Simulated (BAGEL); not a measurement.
**singlet C2H3F2O+ at 5 levels**

We compute a comparison of 5 runs (HF/3-21G, B3LYP/6-31G*, B3LYP/cc-pVDZ, PBE0/cc-pVDZ, RI-MP2/cc-pVDZ) of singlet C2H3F2O+. 

The calculation is run with BAGEL 1.2.2.

## 1. The molecule

The species is C2H3F2O+ (8 atoms), meant as a singlet with charge +1. SMILES of the parent species: `[CH2]OC(F)F`. The shape is that of a GFN2-xTB optimisation. This is one conformer, not always the lowest. That shape belongs to the parent species and isn't relaxed for this state.

Bond lengths: C1–O2 1.370 Å, O2–C3 1.349 Å, C3–F4 1.346 Å, C3–F5 1.354 Å, C1–H6 1.071 Å, C1–H7 1.066 Å, C3–H8 1.106 Å. Angles: C1–O2–C3 118.2°, O2–C3–F4 109.7°, O2–C3–F5 110.4°, F4–C3–F5 105.6°, O2–C1–H6 120.6°, O2–C1–H7 114.3°, O2–C3–H8 114.6°, F4–C3–H8 108.4°, F5–C3–H8 107.7°, H6–C1–H7 125.1°.

## 2. The energy at HF/3-21G (density fitting with qzvpp-jkfit) (run 1)

calc.json reads:

```json
{ "bagel" : [

{
  "title" : "molecule",
  "basis" : "3-21g",
  "df_basis" : "qzvpp-jkfit",
  "angstrom" : true,
  "geometry" : [
    { "atom" : "C", "xyz" : [   -0.394400,    1.317100,    0.008110 ] },
    { "atom" : "O", "xyz" : [    0.394230,    0.332790,    0.541790 ] },
    { "atom" : "C", "xyz" : [    0.283620,   -0.914450,    0.040940 ] },
    { "atom" : "F", "xyz" : [    0.167370,   -1.799150,    1.049030 ] },
    { "atom" : "F", "xyz" : [    1.414810,   -1.261030,   -0.617660 ] },
    { "atom" : "H", "xyz" : [   -1.083430,    1.095960,   -0.781360 ] },
    { "atom" : "H", "xyz" : [   -0.215540,    2.288240,    0.410790 ] },
    { "atom" : "H", "xyz" : [   -0.566650,   -1.059450,   -0.651630 ] }
  ]
},
{ "title" : "hf", "charge" : 1 },
{ "title" : "print", "file" : "orbitals.molden", "orbitals" : true }

]}
```

Launch:

```bash
$ BAGEL_NUM_THREADS=1 BAGEL calc.json > calc.out
```

The log of the run:

```text
* using 1 threads per process

  ===============================================================
  ===============================================================

  *** Geometry ***

  { "atom" : "C", "xyz" : [     -0.745308,      2.488958,      0.015326 ] },
  { "atom" : "O", "xyz" : [      0.744987,      0.628882,      1.023835 ] },
  { "atom" : "C", "xyz" : [      0.535964,     -1.728060,      0.077365 ] },
  { "atom" : "F", "xyz" : [      0.316283,     -3.399901,      1.982379 ] },
  { "atom" : "F", "xyz" : [      2.673603,     -2.383001,     -1.167208 ] },
  { "atom" : "H", "xyz" : [     -2.047386,      2.071064,     -1.476556 ] },
  { "atom" : "H", "xyz" : [     -0.407312,      4.324147,      0.776281 ] },
  { "atom" : "H", "xyz" : [     -1.070813,     -2.002070,     -1.231402 ] },

  Number of auxiliary basis functions:      435

  Since a DF basis is specified, we compute 2- and 3-index integrals:
    o Being stored without compression. Storage requirement is 0.009 GB

  Number of basis functions:       51
  Number of electrons      :       41

    * METHOD: MOLECULE                             0.12

  *** RHF ***

  === Nuclear Repulsion ===
   188.6135832539

      * DIIS with orbital gradients will be used.

  === RHF iteration (3-21g) ===
      0       -348.70606637          0.03144831           0.02
      1       -348.87774539          0.01844063           0.02
      2       -348.93254287          0.00211372           0.02
      3       -348.93405368          0.00069732           0.02
      4       -348.93418320          0.00028559           0.02
      5       -348.93420537          0.00008316           0.02
      6       -348.93420821          0.00002330           0.02
      7       -348.93420845          0.00000530           0.02
      8       -348.93420846          0.00000302           0.02
      9       -348.93420846          0.00000118           0.02
     10       -348.93420846          0.00000051           0.02
     11       -348.93420846          0.00000021           0.02
     12       -348.93420846          0.00000009           0.02
     13       -348.93420846          0.00000002           0.02
     14       -348.93420846          0.00000001           0.02
    * SCF iteration converged.

    * Permanent dipole moment:
           (    2.166939,    -3.297290,     0.971531) a.u.

    * METHOD: HF                                   0.42

    * METHOD: PRINT                                0.01

  ===============================================================
```

Wall time 0.76 s (1 thread of Arm Neoverse V2, shared host); peak memory 0.078 GiB.

## 3. A single-point energy at B3LYP/6-31G(d) (density fitting with qzvpp-jkfit, spherical functions) (run 2)

Changes to calc.json since step 2:

```diff
@@ -4,5 +4,5 @@
   "title" : "molecule",
-  "basis" : "3-21g",
+  "basis" : "6-31gs.json",
   "df_basis" : "qzvpp-jkfit",
-  "angstrom" : true,
+  "angstrom" : "true",
   "geometry" : [
@@ -18,4 +18,12 @@
 },
-{ "title" : "hf", "charge" : 1 },
-{ "title" : "print", "file" : "orbitals.molden", "orbitals" : true }
+{
+  "title" : "ks",
+  "xc_func" : "b3lyp",
+  "charge" : 1
+},
+{
+  "title" : "print",
+  "file" : "orbitals.molden",
+  "orbitals" : "true"
+}
```

The basis set 6-31G* is read from a file made from the Basis Set Exchange's data (not shown).

Launch:

```bash
$ BAGEL_NUM_THREADS=1 BAGEL calc.json > calc.out
```

The log of the run:

```text
* using 1 threads per process

  ===============================================================
  ===============================================================

  *** Geometry ***

  { "atom" : "C", "xyz" : [     -0.745308,      2.488958,      0.015326 ] },
  { "atom" : "O", "xyz" : [      0.744987,      0.628882,      1.023835 ] },
  { "atom" : "C", "xyz" : [      0.535964,     -1.728060,      0.077365 ] },
  { "atom" : "F", "xyz" : [      0.316283,     -3.399901,      1.982379 ] },
  { "atom" : "F", "xyz" : [      2.673603,     -2.383001,     -1.167208 ] },
  { "atom" : "H", "xyz" : [     -2.047386,      2.071064,     -1.476556 ] },
  { "atom" : "H", "xyz" : [     -0.407312,      4.324147,      0.776281 ] },
  { "atom" : "H", "xyz" : [     -1.070813,     -2.002070,     -1.231402 ] },

  Number of auxiliary basis functions:      435

  Since a DF basis is specified, we compute 2- and 3-index integrals:
    o Being stored without compression. Storage requirement is 0.020 GB

  Number of basis functions:       76
  Number of electrons      :       41

    * METHOD: MOLECULE                             0.16

  *** Kohn-Sham DFT ***

    * Removing 14443 points whose weight is below 1.00e-10
    * Grid points: 104805

  === Nuclear Repulsion ===
   188.6135832539

       - DIIS with orbital gradients will be used.

  === KS iteration (b3lyp / 6-31gs.json) ===
      0       -317.15548645          0.14306873           0.25
      1       -209.45901730          0.23787390           0.24
      2       -251.76396718          0.22201945           0.24
      3       -337.10526851          0.11834221           0.25
      4       -350.16187109          0.08280292           0.24
      5       -349.93804933          0.06262335           0.24
      6       -352.22314967          0.03083785           0.24
      7       -352.46361471          0.01359005           0.24
      8       -352.52286539          0.00340553           0.26
      9       -352.52441192          0.00263794           0.24
     10       -352.52701305          0.00038108           0.24
     11       -352.52705495          0.00014445           0.24
     12       -352.52706228          0.00004722           0.24
     13       -352.52706209          0.00005487           0.24
     14       -352.52706311          0.00000774           0.24
     15       -352.52706312          0.00000244           0.24
     16       -352.52706313          0.00000097           0.23
     17       -352.52706313          0.00000049           0.24
     18       -352.52706313          0.00000015           0.24
     19       -352.52706313          0.00000002           0.24
     20       -352.52706313          0.00000002           0.24
     21       -352.52706313          0.00000001           0.24
    * SCF iteration converged.

    * Permanent dipole moment:
           (    1.671273,    -2.764855,     0.678172) a.u.

    * METHOD: KS                                   5.68

    * METHOD: PRINT                                0.01

  ===============================================================
```

Run time: 6.3 s. Hardware: 1 thread of Arm Neoverse V2, shared host; peak memory 0.38 GiB.

Runs 3 to 4 aren't shown in full; the table further down has their settings and results.

## 4. A single-point energy at RI-MP2/cc-pVDZ (density fitting with qzvpp-jkfit) (run 5)

input.json reads:

```json
{ "bagel" : [

{
  "title" : "molecule",
  "basis" : "cc-pvdz.json",
  "df_basis" : "qzvpp-jkfit",
  "angstrom" : "true",
  "geometry" : [
    { "atom" : "C", "xyz" : [   -0.394400,    1.317100,    0.008110 ] },
    { "atom" : "O", "xyz" : [    0.394230,    0.332790,    0.541790 ] },
    { "atom" : "C", "xyz" : [    0.283620,   -0.914450,    0.040940 ] },
    { "atom" : "F", "xyz" : [    0.167370,   -1.799150,    1.049030 ] },
    { "atom" : "F", "xyz" : [    1.414810,   -1.261030,   -0.617660 ] },
    { "atom" : "H", "xyz" : [   -1.083430,    1.095960,   -0.781360 ] },
    { "atom" : "H", "xyz" : [   -0.215540,    2.288240,    0.410790 ] },
    { "atom" : "H", "xyz" : [   -0.566650,   -1.059450,   -0.651630 ] }
  ]
},
{ "title" : "hf", "charge" : 1 },
{ "title" : "mp2", "charge" : 1, "ncore" : 5 }

]}
```

The basis set cc-pVDZ is read from a file made from the Basis Set Exchange's data (not shown).

Launch:

```bash
$ BAGEL_NUM_THREADS=1 BAGEL input.json > input.out
```

The log of the run:

```text
* using 1 threads per process

  ===============================================================
  ===============================================================

  *** Geometry ***

  { "atom" : "C", "xyz" : [     -0.745308,      2.488958,      0.015326 ] },
  { "atom" : "O", "xyz" : [      0.744987,      0.628882,      1.023835 ] },
  { "atom" : "C", "xyz" : [      0.535964,     -1.728060,      0.077365 ] },
  { "atom" : "F", "xyz" : [      0.316283,     -3.399901,      1.982379 ] },
  { "atom" : "F", "xyz" : [      2.673603,     -2.383001,     -1.167208 ] },
  { "atom" : "H", "xyz" : [     -2.047386,      2.071064,     -1.476556 ] },
  { "atom" : "H", "xyz" : [     -0.407312,      4.324147,      0.776281 ] },
  { "atom" : "H", "xyz" : [     -1.070813,     -2.002070,     -1.231402 ] },

  Number of auxiliary basis functions:      435

  Since a DF basis is specified, we compute 2- and 3-index integrals:
    o Being stored without compression. Storage requirement is 0.025 GB

  Number of basis functions:       85
  Number of electrons      :       41

    * METHOD: MOLECULE                             0.17

  *** RHF ***

  === Nuclear Repulsion ===
   188.6135832539

      * DIIS with orbital gradients will be used.

  === RHF iteration (cc-pvdz.json) ===
      0       -350.61681615          0.01817509           0.04
      1       -350.79662865          0.01133374           0.04
      2       -350.87776959          0.00132100           0.04
      3       -350.87995282          0.00041085           0.04
      4       -350.88009777          0.00016694           0.04
      5       -350.88012253          0.00005009           0.04
      6       -350.88012607          0.00002115           0.04
      7       -350.88012676          0.00000637           0.04
      8       -350.88012683          0.00000309           0.04
      9       -350.88012684          0.00000158           0.04
     10       -350.88012684          0.00000072           0.04
     11       -350.88012684          0.00000029           0.04
     12       -350.88012684          0.00000007           0.04
     13       -350.88012684          0.00000003           0.04
     14       -350.88012684          0.00000001           0.04
     15       -350.88012684          0.00000001           0.04
    * SCF iteration converged.

    * Permanent dipole moment:
           (    2.023588,    -3.245363,     0.842579) a.u.

    * METHOD: HF                                   0.74

  *** RHF ***

  === Nuclear Repulsion ===
   188.6135832539

      * DIIS with orbital gradients will be used.

  === RHF iteration (cc-pvdz.json) ===
      0       -350.88012684          0.00000000           0.04
    * SCF iteration converged.

    * Permanent dipole moment:
           (    2.023588,    -3.245363,     0.842579) a.u.

  === DF-MP2 calculation ===

    * freezing 5 orbitals
    * 3-index integral transformation done
    * assembly done

      MP2 correlation energy:   -0.8050252845      0.04

      MP2 total energy:       -351.6851521292

    * METHOD: MP2                                  0.14

  ===============================================================
```

Run time: 1.3 s. Hardware: 1 thread of Arm Neoverse V2, shared host; peak memory 0.1 GiB.

## 5. Overview of the runs

```tsv
run	level	frozen core orbitals	energy (Eh)	HOMO energy (eV)	LUMO energy (eV)	HOMO–LUMO gap (eV)	wall time
1	HF/3-21G (density fitting with qzvpp-jkfit)	–	-348.934208	-21.10	-7.08	14.02	0.76 s
2	B3LYP/6-31G* (density fitting with qzvpp-jkfit, spherical functions)	–	-352.527063	-16.06	-11.43	4.64	6.3 s
3	B3LYP/cc-pVDZ (density fitting with qzvpp-jkfit)	–	-352.552403	-16.12	-11.50	4.62	6.6 s
4	PBE0/cc-pVDZ (density fitting with qzvpp-jkfit)	–	-352.195759	-16.43	-11.26	5.17	6.3 s
5	RI-MP2/cc-pVDZ (density fitting with qzvpp-jkfit)	5	-351.685152	–	–	–	1.3 s
```

## 6. What came out

```
                                          quantity          value
                               run 5: total energy  -351.68515 Eh
run 5: correlation energy (5 core orbitals frozen)     -805.0 mEh
```

What this shows: Among the like runs compared (one geometry, species and surroundings), the HOMO–LUMO gap runs from 4.62 eV (B3LYP/cc-pVDZ) to 14.02 eV (HF/3-21G). The two ends differ in method and basis. Totals of different functionals can't be ranked against each other. All runs together took 21 s, the longest 6.6 s.
